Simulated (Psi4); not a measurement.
# AlH3SO (SMILES [OH][AlH][SH]): BCCD/6-31G (density fitting)

Aim: the energy difference between two shapes of AlH3SO at BCCD/6-31G (density fitting), from 2 runs. 

The calculation is run with Psi4 1.11.

3 further runs of the same task are left out: 3 set aside as unsound or not needed.

### 1 The system as given

AlH3SO has 6 atoms, charge 0, and is taken as a singlet. As SMILES, `[OH][AlH][SH]`. Geometry: relaxed at PBE0-D4/def2-TZVP. This is one conformer, not always the lowest.

Bond lengths: O1–Al2 1.690 Å, Al2–S3 2.186 Å, O1–H4 0.955 Å, Al2–H5 1.569 Å, S3–H6 1.344 Å. Angles: O1–Al2–S3 122.3°, O1–Al2–H5 118.4°, S3–Al2–H5 119.3°, Al2–O1–H4 126.2°, Al2–S3–H6 94.2°.

### 2 The energy at BCCD/6-31G (density fitting)

The input, job.inp:

```
memory 1600 mb

molecule molecule1 {
  0 1
  O     -2.09551730    -1.00363354    -1.67240762
  Al     0.50474585     0.73850497    -1.04123909
  S      2.32096163     0.72886737     2.66867123
  H     -2.95628755    -2.08965915    -0.51721804
  H      1.64160508     2.41204643    -3.20894393
  H      0.66404976    -0.90706854     3.68364313
  units bohr
}

set scf_type disk_df
set freeze_core true

energy("bccd/6-31G")
```

Command:

```sh
$ psi4 -n 1 job.inp job.out
```

job.out:

```text
[...]
  Running in c1 symmetry.
[...]
  Nuclear repulsion =  131.686377988683972
[...]
  Multiplicity = 1
[...]
  Nalpha       = 20
  Nbeta        = 20
[...]
    Number of basis functions: 41
[...]
   @DF-RHF iter   1:  -715.90077201717747   -7.25661e-01   1.23370e-02 ADIIS/DIIS
[...]
   @DF-RHF iter  10:  -716.02431149990446   -4.66116e-12   7.73657e-09 DIIS
[...]
    Orbital Energies [Eh]
    ---------------------
    Doubly Occupied:
       1A    -91.938518     2A    -58.531250     3A    -20.559476
       4A     -8.962438     5A     -6.644016     6A     -6.642135
       7A     -6.639506     8A     -4.959189     9A     -3.272783
      10A     -3.272238    11A     -3.271959    12A     -1.328139
      13A     -0.983929    14A     -0.702897    15A     -0.575358
      16A     -0.540130    17A     -0.514957    18A     -0.488202
      19A     -0.428570    20A     -0.397687
[...]
  @DF-RHF Final Energy:  -716.02431149990446
   => Energetics <=
    Nuclear Repulsion Energy =            131.6863779886839723
    One-Electron Energy =               -1254.1146302281640601
    Two-Electron Energy =                 406.4039407395757166
    Total Energy =                       -716.0243114999043428
[...]
 Multipole Moments:
 ------------------------------------------------------------------------------------
     Multipole            Electronic (a.u.)      Nuclear  (a.u.)        Total (a.u.)
 ------------------------------------------------------------------------------------
 L = 1.  Multiply by 2.5417464519 to convert [e a0] to [Debye]
 Dipole X            :          0.7122240           -1.2411211           -0.5288971
 Dipole Y            :          0.4922917           -0.9906190           -0.4983273
 Dipole Z            :          0.1390625            0.1271209            0.2661834
 Magnitude           :                                                    0.7738965
[...]
      * MP2 total energy                      = -716.235920051104699
[...]
      * CCSD total energy                     = -716.255915076920246
[...]
      * MP2 total energy                      = -716.243898166437475
[...]
      * CCSD total energy                     = -716.255099347238456
[...]
      * MP2 total energy                      = -716.243912544820091
[...]
      * CCSD total energy                     = -716.255097978283402
[...]
```

Run time: 24 s. Hardware: 1 thread of AMD EPYC, shared host; peak memory 0.2 GiB.

### 3 The distorted shape, same level

The input, job.in:

```
memory 1.6 GB

molecule m {
  0 1
  O     -2.07302389    -0.97416516    -1.71498315
  Al     0.49642538     0.72315283    -1.10301046
  S      2.38323566     0.73166983     2.68905949
  H     -3.01002380    -2.07178990    -0.55889217
  H      1.62906864     2.44954426    -3.21119838
  H      0.73250698    -0.91519625     3.60542170
  units bohr
}

set reference rhf
set scf_type disk_df
set freeze_core true

E, wfn = energy("bccd/6-31G", return_wfn=True)
print_variables()
```

Command:

```sh
$ psi4 job.in job.out -n 1
```

job.out:

```text
[...]
  Running in c1 symmetry.
[...]
  Nuclear repulsion =  130.751273149236368
[...]
  Multiplicity = 1
[...]
  Nalpha       = 20
  Nbeta        = 20
[...]
    Number of basis functions: 41
[...]
   @DF-RHF iter   1:  -715.89839846395887   -7.42686e-01   1.23503e-02 DIIS/ADIIS
[...]
   @DF-RHF iter  10:  -716.02268897528802   -8.75389e-12   9.17717e-09 DIIS
[...]
    Orbital Energies [Eh]
    ---------------------
    Doubly Occupied:
       1A    -91.935716     2A    -58.531526     3A    -20.565826
       4A     -8.958700     5A     -6.640304     6A     -6.638403
       7A     -6.635804     8A     -4.959559     9A     -3.273340
      10A     -3.272499    11A     -3.272305    12A     -1.329712
      13A     -0.979258    14A     -0.706017    15A     -0.569237
      16A     -0.543863    17A     -0.521680    18A     -0.490971
      19A     -0.423185    20A     -0.391785
[...]
  @DF-RHF Final Energy:  -716.02268897528802
   => Energetics <=
    Nuclear Repulsion Energy =            130.7512731492363685
    One-Electron Energy =               -1252.2685435011612753
    Two-Electron Energy =                 405.4945813766369156
    Total Energy =                       -716.0226889752880197
[...]
 Multipole Moments:
 ------------------------------------------------------------------------------------
     Multipole            Electronic (a.u.)      Nuclear  (a.u.)        Total (a.u.)
 ------------------------------------------------------------------------------------
 L = 1.  Multiply by 2.5417464519 to convert [e a0] to [Debye]
 Dipole X            :          0.6373416           -1.2627077           -0.6253662
 Dipole Y            :          0.4041476           -0.9620629           -0.5579153
 Dipole Z            :          0.0305160            0.1206703            0.1511864
 Magnitude           :                                                    0.8515924
[...]
      * MP2 total energy                      = -716.234916400144130
[...]
      * CCSD total energy                     = -716.254829249451404
[...]
      * MP2 total energy                      = -716.243024122582028
[...]
      * CCSD total energy                     = -716.253999487586611
[...]
      * MP2 total energy                      = -716.242966380740427
[...]
      * CCSD total energy                     = -716.254005077092074
[...]
```

Run time: 23 s. Hardware: 1 thread of AMD EPYC, shared host; peak memory 0.2 GiB.

### 4 What came out

Level: BCCD/6-31G (density fitting), 11 core orbitals frozen.

```
                                                     quantity          value
                                    first shape: total energy  -716.25510 Eh
             first shape: HOMO energy (Hartree–Fock orbitals)      -10.82 eV
             first shape: LUMO energy (Hartree–Fock orbitals)        1.82 eV
           first shape: HOMO–LUMO gap (Hartree–Fock orbitals)       12.65 eV
    first shape: correlation energy (11 core orbitals frozen)     -230.8 mEh
                                distorted shape: total energy  -716.25401 Eh
         distorted shape: HOMO energy (Hartree–Fock orbitals)      -10.66 eV
         distorted shape: LUMO energy (Hartree–Fock orbitals)        1.80 eV
       distorted shape: HOMO–LUMO gap (Hartree–Fock orbitals)       12.46 eV
distorted shape: correlation energy (11 core orbitals frozen)     -231.3 mEh
                       energy change with the atoms displaced       0.030 eV
```

In words: With the atoms displaced the energy rises by 0.03 eV (2.9 kJ/mol). The first shape isn't relaxed at this level, so the change isn't measured from a minimum.
